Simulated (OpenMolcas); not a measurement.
# C3H3 (SMILES C#C[CH2]): a chain of runs

Wanted: a single-point energy (doublet C3H3, ROHF/ANO-RCC-MB), then the energy (doublet C3H3, CASSCF(3,3)/ANO-RCC-VDZ), then a single-point energy (doublet C3H3, CASPT2(3,3)/ANO-RCC-VDZ), then the energy (doublet C3H3, CASPT2(3,3)/ANO-RCC-VDZ) of C3H3. 

Program for the calculation: OpenMolcas 26.06.

1 further run of the same task is left out (set aside as unsound or not needed).

**1. The system as given**

C3H3 has 6 atoms, charge 0, and is taken as a doublet. As SMILES, `C#C[CH2]`. The shape is that of a GFN2-xTB optimisation.

Bond lengths: C1–C2 1.219 Å, C2–C3 1.352 Å, C1–H4 1.048 Å, C3–H5 1.075 Å, C3–H6 1.075 Å. Angles: C1–C2–C3 179.9°, C2–C1–H4 180.0°, C2–C3–H5 120.7°, C2–C3–H6 120.6°, H5–C3–H6 118.7°.

**2. A single-point energy at ROHF/ANO-RCC-MB (DKH2) (run 1)**

Input file step1.inp:

```
* C3H3 Hartree-Fock
>>> EXPORT MOLCAS_PRINT=2
&GATEWAY
Coord
6
angstrom
C       -1.242790      -0.600410      -0.579260
C       -0.230430      -0.112270      -0.106650
C        0.892220       0.430790       0.415890
H       -2.112640      -1.020740      -0.985480
H        1.808900       0.441380      -0.145140
H        0.884730       0.861250       1.400630
Basis
ANO-RCC-MB
Group
NoSym
&SEWARD
&SCF
UHF
Spin
2
PrOrbitals
1 1
&RASSCF
FileOrb
$Project.UnaOrb
Spin
2
Nactel
1 0 0
Inactive
10
Ras2
1
OutOrbitals
Canonical
OrbListing
Nothing
```

Started as:

```
$ export MOLCAS_MEM=1860
$ pymolcas step1.inp > step1.log
```

Output:

```text
--- Start Module: gateway ---
[...]
--- Stop Module: gateway /rc=_RC_ALL_IS_WELL_ ---
[...]
      Basis functions           18
[...]
--- Start Module: scf ---
[...]
       Convergence after  15 Iterations
[...]
::    Total SCF energy                               -115.1511290545
[...]
      Total spin, S                                     0.6292384451
[...]
--- Stop Module: scf /rc=_RC_ALL_IS_WELL_ ---
[...]
--- Start Module: rasscf ---
[...]
      Number of active orbitals                  1
[...]
      Spin quantum number                      0.5
[...]
      Active orbitals                            1
[...]
      Number of CSFs                             1
[...]
      Number of root(s) required                 1
[...]
      Convergence after 13 iterations
[...]
      printout of CI-coefficients larger than  0.05 for root  1
      energy=    -115.130791
      conf/sym  1     Coeff  Weight
             1  u   1.00000 1.00000
      Natural orbitals and occupation numbers for root  1
      sym 1:   1.000000
      ************************************************************************************************************************
      *                                                    Final results                                                     *
[...]
::    RASSCF root number  1 Total energy:   -115.13079133
[...]
      Total electronic charge=   21.000000
      Total            charge=   -0.000000
[...]
      Dipole Moment (debye):
      Origin of the operator (angstrom)=   -0.1637   -0.0794   -0.0761
                   X=  1.6764E-01               Y=  8.1823E-02               Z=  7.7171E-02           Total=  2.0188E-01
      Quadrupole Moment (debye*angstrom):
[...]
--- Stop Module: rasscf /rc=_RC_ALL_IS_WELL_ ---
[...]
```

It took 5.7 s on 1 thread of Intel Xeon Platinum 8259CL at 2.50GHz (Skylake/Cascade Lake), shared host; peak memory 0.38 GiB.

**3. A single-point energy at CASSCF(3,3)/ANO-RCC-VDZ (DKH2) (run 2)**

Input file step2.input:

```
&GATEWAY
  Coord
  6
  angstrom
  C       -1.242790      -0.600410      -0.579260
  C       -0.230430      -0.112270      -0.106650
  C        0.892220       0.430790       0.415890
  H       -2.112640      -1.020740      -0.985480
  H        1.808900       0.441380      -0.145140
  H        0.884730       0.861250       1.400630
  Basis=ANO-RCC-MB
  Group=NoSym

&SEWARD

&RASSCF
  FileOrb=$CurrDir/step1.RasOrb
  Spin=2
  Nactel=3 0 0
  Inactive=9
  Ras2=3
  OrbListing=Nothing
>>> COPY $Project.RunFile RUNFIL1
>>> COPY $Project.RasOrb INPORB

&GATEWAY
  Coord
  6
  angstrom
  C       -1.242790      -0.600410      -0.579260
  C       -0.230430      -0.112270      -0.106650
  C        0.892220       0.430790       0.415890
  H       -2.112640      -1.020740      -0.985480
  H        1.808900       0.441380      -0.145140
  H        0.884730       0.861250       1.400630
  Basis=ANO-RCC-VDZ
  Group=NoSym

&SEWARD
>>> COPY $Project.RunFile RUNFIL2

&EXPBAS

&RASSCF
  FileOrb=$Project.ExpOrb
  Spin=2
  Nactel=3 0 0
  Inactive=9
  Ras2=3
  OrbListing=Nothing
  OrbAppear=Compact
```

Started as:

```
$ export MOLCAS_MEM=1860
$ pymolcas step2.input > step2.log
```

Output:

```text
--- Start Module: gateway ---
[...]
--- Stop Module: gateway /rc=_RC_ALL_IS_WELL_ ---
[...]
      Basis functions           18
[...]
      Number of active orbitals                  3
[...]
      Spin quantum number                      0.5
[...]
      Active orbitals                            3
[...]
      Number of CSFs                             8
[...]
      Number of root(s) required                 1
[...]
      Convergence after  9 iterations
[...]
      printout of CI-coefficients larger than  0.05 for root  1
      energy=    -115.157801
      conf/sym  111     Coeff  Weight
             1  2u0  -0.98248 0.96526
             8  0u2  -0.18579 0.03452
      Natural orbitals and occupation numbers for root  1
      sym 1:   1.930742   1.000000   0.069258
      ************************************************************************************************************************
      *                                                    Final results                                                     *
[...]
::    RASSCF root number  1 Total energy:   -115.15780092
[...]
      Basis functions           33
[...]
--- Start Module: expbas ---
[...]
--- Stop Module: expbas /rc=_RC_ALL_IS_WELL_ ---
--- Start Module: rasscf ---
[...]
      Convergence after 14 iterations
[...]
      Natural orbitals and occupation numbers for root  1
      sym 1:   1.934786   1.000000   0.065214
      ************************************************************************************************************************
      *                                                    Final results                                                     *
[...]
::    RASSCF root number  1 Total energy:   -115.28851155
[...]
      Total electronic charge=   21.000000
      Total            charge=   -0.000000
[...]
      Dipole Moment (debye):
      Origin of the operator (angstrom)=   -0.1637   -0.0794   -0.0761
                   X=  2.4589E-01               Y=  1.2025E-01               Z=  1.1304E-01           Total=  2.9615E-01
      Quadrupole Moment (debye*angstrom):
[...]
--- Stop Module: rasscf /rc=_RC_ALL_IS_WELL_ ---
[...]
```

Wall time 8.7 s (1 thread of Intel Xeon Platinum 8259CL at 2.50GHz (Skylake/Cascade Lake), shared host); peak memory 0.38 GiB.

Run 3 isn't shown in full; the table further down has it.

**4. The distorted shape: a single-point energy at CASPT2(3,3)/ANO-RCC-VDZ (DKH2, ipea shift 0.25 Eh, pt2 variant SS) (run 4)**

Input file step4.input:

```
* C3H3 CASPT2
>>> EXPORT MOLCAS_PRINT=2
&GATEWAY
Coord
6
angstrom
C       -1.151114      -0.599351      -0.635368
C       -0.138754      -0.111211      -0.162758
C        0.983896       0.431849       0.359782
H       -2.020964      -1.019681      -1.041588
H        1.808900       0.441380      -0.145140
H        0.976406       0.862309       1.344522
Basis=ANO-RCC-VDZ
Group=NoSym
&SEWARD
&RASSCF
FileOrb=$CurrDir/step2.RasOrb
Spin=2
Nactel=3 0 0
Inactive=9
Ras2=3
OrbListing=Nothing
OrbAppear=Compact
&CASPT2
Imaginary=0.2
```

Started as:

```
$ export MOLCAS_MEM=1860
$ pymolcas step4.input > step4.log
```

Output:

```text
--- Start Module: gateway ---
[...]
--- Stop Module: gateway /rc=_RC_ALL_IS_WELL_ ---
[...]
      Basis functions           33
[...]
--- Start Module: rasscf ---
[...]
      Number of active orbitals                  3
[...]
      Spin quantum number                      0.5
[...]
      Active orbitals                            3
[...]
      Number of CSFs                             8
[...]
      Number of root(s) required                 1
[...]
      Convergence after 13 iterations
[...]
      printout of CI-coefficients larger than  0.05 for root  1
      energy=    -115.278286
      conf/sym  111     Coeff  Weight
             1  2u0  -0.98352 0.96731
             8  0u2  -0.18023 0.03248
      Natural orbitals and occupation numbers for root  1
      sym 1:   1.934830   1.000000   0.065170
      ************************************************************************************************************************
      *                                                    Final results                                                     *
[...]
::    RASSCF root number  1 Total energy:   -115.27828621
[...]
      Total electronic charge=   21.000000
      Total            charge=   -0.000000
[...]
      Dipole Moment (debye):
      Origin of the operator (angstrom)=   -0.0743   -0.0784   -0.1307
                   X=  2.4296E-01               Y=  1.2548E-01               Z=  1.2694E-01           Total=  3.0147E-01
      Quadrupole Moment (debye*angstrom):
[...]
--- Stop Module: rasscf /rc=_RC_ALL_IS_WELL_ ---
[...]
--- Start Module: caspt2 ---
[...]
      E2 (Variational):          -0.2242434103
      Total energy:            -115.5025296229
[...]
      Reference weight:           0.91340
[...]
::    CASPT2 Root  1     Total energy:   -115.50252962
[...]
--- Stop Module: caspt2 /rc=_RC_ALL_IS_WELL_ ---
[...]
```

Wall time 4.8 s (1 thread of Intel Xeon Platinum 8259CL at 2.50GHz (Skylake/Cascade Lake), shared host); peak memory 0.38 GiB.

**5. Overview of the runs**

```
run                                                               level      active rule  inactive       partner  energy (Eh)  dipole moment (D) of the reference  wall time
  1                                              ROHF/ANO-RCC-MB (DKH2)                –         –          base  -115.130791                                0.20      5.7 s
  2                                      CASSCF(3,3)/ANO-RCC-VDZ (DKH2)  frontier window         9          base  -115.288512                                0.30      8.7 s
  3  CASPT2(3,3)/ANO-RCC-VDZ (DKH2, ipea shift 0.25 Eh, pt2 variant SS)  frontier window         9          base  -115.514924                                0.30      4.2 s
  4  CASPT2(3,3)/ANO-RCC-VDZ (DKH2, ipea shift 0.25 Eh, pt2 variant SS)  frontier window         9  C3–H5 0.97 Å  -115.502530                                0.30      4.8 s
```

**6. Results**

```
                                                         quantity          value
                                    distorted shape: total energy  -115.50253 Eh
                  distorted shape: dipole moment (CASSCF density)         0.30 D
energy change with the C3–H5 bond shortened from 1.075 to 0.967 Å       0.337 eV
```

In words: With the C3–H5 bond shortened from 1.075 to 0.967 Å the energy rises by 0.34 eV (7.8 kcal/mol). The first shape isn't relaxed at this level, so the change isn't measured from a minimum. In run 1 the basis is minimal, so the values are rough. All runs together took 23 s, the longest 8.7 s.
